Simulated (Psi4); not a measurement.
# SiO (SMILES O=[Si]) at wB97M-V/cc-pVDZ (density fitting with cc-pvqz-jkfit, sweep point 5)

What is the vertical singlet–triplet gap of SiO at wB97M-V/cc-pVDZ (density fitting with cc-pvqz-jkfit, sweep point 5)? 

Program for the calculation: Psi4 1.11.

## Step 1: Starting point

The species is SiO (2 atoms), meant as a singlet with charge 0. As SMILES, `O=[Si]`. The shape is that of a PBE0-D4/def2-TZVP optimisation.

Bond lengths: O1–Si2 1.509 Å.

## Step 2: A single-point energy at wB97M-V/cc-pVDZ (density fitting with cc-pvqz-jkfit, sweep point 5)

Contents of input.dat:

```
memory 1600 MB

molecule geom {
  0 1
  O     -0.640700     0.231500    -0.324000
  Si     0.640700    -0.231500     0.324000
  symmetry c1
}

set {
  puream true
  scf_type df
  dft_radial_points 99
  dft_spherical_points 590
  df_basis_scf cc-pvqz-jkfit
}

energy("wb97m-v/cc-pVDZ")
```

Started as:

```console
$ psi4 input.dat output.dat -n 1
```

output.dat:

```text
[...]
  Running in c1 symmetry.
[...]
  Nuclear repulsion =   39.283332351226669
[...]
  Multiplicity = 1
[...]
  Nalpha       = 11
  Nbeta        = 11
[...]
    Number of basis functions: 32
[...]
   @DF-RKS iter   1:  -364.47741839810340   -5.78033e-01   2.16895e-02 DIIS/ADIIS
[...]
   @DF-RKS iter   8:  -364.68648201918910   -1.19066e-08   9.79363e-07 DIIS
[...]
    Orbital Energies [Eh]
    ---------------------
    Doubly Occupied:
       1A    -66.449037     2A    -19.327988     3A     -5.477832
       4A     -3.791987     5A     -3.791987     6A     -3.788069
       7A     -1.067542     8A     -0.539256     9A     -0.428380
      10A     -0.428380    11A     -0.398043
[...]
  @DF-RKS Final Energy:  -364.68648201918910
   => Energetics <=
    Nuclear Repulsion Energy =             39.2833323512266688
    One-Electron Energy =                -583.0033963285329719
    Two-Electron Energy =                 201.2084794970712949
    DFT Exchange-Correlation Energy =     -22.2679736590373381
    Empirical Dispersion Energy =           0.0000000000000000
    VV10 Nonlocal Energy =                  0.0930761200831726
    Total Energy =                       -364.6864820191891567
[...]
 Multipole Moments:
 ------------------------------------------------------------------------------------
     Multipole            Electronic (a.u.)      Nuclear  (a.u.)        Total (a.u.)
 ------------------------------------------------------------------------------------
 L = 1.  Multiply by 2.5417464519 to convert [e a0] to [Debye]
 Dipole X            :         -0.0000000            0.0000000           -0.0000000
 Dipole Y            :          0.0000000            0.0000000            0.0000000
 Dipole Z            :          1.1094405            0.0073522            1.1167927
 Magnitude           :                                                    1.1167927
[...]
```

Run time: 14 s. Hardware: 1 thread of Intel Xeon Platinum 8375C at 2.90GHz (Ice Lake), shared host; peak memory 0.5 GiB.

## Step 3: The triplet at the same level

Contents of osi.dat:

```
memory 1600 mb

molecule m {
  0 3
  O     -0.640700     0.231500    -0.324000
  Si     0.640700    -0.231500     0.324000
  units angstrom
  symmetry c1
}

set globals {
  basis                cc-pVDZ
  reference            uks
  puream               true
  scf_type             df
  dft_radial_points    99
  dft_spherical_points 590
  df_basis_scf         cc-pvqz-jkfit
  maxiter              150
}

energy_value, wavefunction = energy("wb97m-v", return_wfn=True)
print_variables()
```

Started as:

```console
$ psi4 -i osi.dat -o osi.out -n 1
```

osi.out:

```text
[...]
  Running in c1 symmetry.
[...]
  Nuclear repulsion =   39.283332351226669
[...]
  Multiplicity = 3
[...]
  Nalpha       = 12
  Nbeta        = 10
[...]
    Number of basis functions: 32
[...]
   @DF-UKS iter   1:  -364.27808636897748   -3.78701e-01   2.20805e-02 ADIIS/DIIS
[...]
   @DF-UKS iter  11:  -364.51882887444356   -3.66161e-08   5.73671e-07 DIIS
[...]
   @S^2 Observed:                2.006206264E+00
[...]
    Orbital Energies [Eh]
    ---------------------
    Alpha Occupied:
       1A    -66.481373     2A    -19.367676     3A     -5.507094
       4A     -3.824299     5A     -3.821406     6A     -3.819271
       7A     -1.114315     8A     -0.593248     9A     -0.475280
      10A     -0.463330    11A     -0.455143    12A     -0.227500
    Alpha Virtual:
      13A     -0.007660    14A      0.112627    15A      0.296159
      16A      0.364350    17A      0.368299    18A      0.413542
      19A      0.417517    20A      0.430568    21A      0.511823
      22A      0.518188    23A      0.800167    24A      1.124743
      25A      1.126984    26A      1.136509    27A      1.800889
[...]
  @DF-UKS Final Energy:  -364.51882887444356
   => Energetics <=
    Nuclear Repulsion Energy =             39.2833323512266688
    One-Electron Energy =                -582.2845448735942000
    Two-Electron Energy =                 200.6392221893770795
    DFT Exchange-Correlation Energy =     -22.2498453925376971
    Empirical Dispersion Energy =           0.0000000000000000
    VV10 Nonlocal Energy =                  0.0930068510845801
    Total Energy =                       -364.5188288744435567
[...]
 Multipole Moments:
 ------------------------------------------------------------------------------------
     Multipole            Electronic (a.u.)      Nuclear  (a.u.)        Total (a.u.)
 ------------------------------------------------------------------------------------
 L = 1.  Multiply by 2.5417464519 to convert [e a0] to [Debye]
 Dipole X            :          0.0000000            0.0000000            0.0000000
 Dipole Y            :          0.0000000            0.0000000            0.0000000
 Dipole Z            :          1.0036680            0.0073522            1.0110203
 Magnitude           :                                                    1.0110203
[...]
```

Run time: 20 s. Hardware: 1 thread of Intel Xeon Platinum 8375C at 2.90GHz (Ice Lake), shared host; peak memory 0.5 GiB.

## Step 4: Outcome

Level: wB97M-V/cc-pVDZ (density fitting with cc-pvqz-jkfit, sweep point 5).

```
                                        quantity          value
                           singlet: total energy  -364.68648 Eh
                          singlet: dipole moment         2.84 D
                            singlet: HOMO energy      -10.83 eV
                            singlet: LUMO energy        0.51 eV
                          singlet: HOMO–LUMO gap       11.34 eV
                           triplet: total energy  -364.51883 Eh
                          triplet: dipole moment         2.57 D
     triplet: HOMO energy (highest over α and β)       -6.19 eV
      triplet: LUMO energy (lowest over α and β)       -3.87 eV
                                   triplet: ⟨S²⟩          2.006
vertical energy of the triplet above the singlet       4.562 eV
```

**Reading.** At this shape the triplet lies 4.56 eV (440 kJ/mol) above the singlet.
